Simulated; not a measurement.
**Band gap of antifluorite Na2Se at several levels of theory**

No measured value is used here.

```
level (code)                         value (eV)  cell (Å³/atom)
------------------------  ---------------------  --------------
LDA                      2.04 (direct)           24.44
r²SCAN+rVV10             2.63 (direct)           25.64
G0W0@HSE06       4.22 ± 0.006 (direct)           26.47
G0W0@PBEsol+SOC            3.49 ± 0.02           26.31
G0W0@r²SCAN                 (withheld)           26.47
```

### Question
Some entries are withheld; supply them.

### Answer

- G0W0@r²SCAN, value (eV): 4.01 ± 0.001 (direct)

Computed values are for a static lattice. Spin–orbit coupling is included only where a level's name says +SOC; with heavier elements it mostly lowers gaps and can invert bands.  A ± on a computed value is a rough bar: the spread of its extrapolation, a floor set from checks against published values, or a statistical error. G0W0@HSE06: GW on a hybrid start was not checked against another program. G0W0@PBEsol+SOC: spin–orbit coupling enters as the shift of the gap found with a semilocal functional. Values are at the measured cell; LDA at the level's own relaxed cell; r²SCAN+rVV10 at the level's own relaxed cell. Cutoffs differ between the levels. The program's density-functional and Hartree–Fock values are scalar-relativistic unless marked +SOC, with PAW data made under PBE.
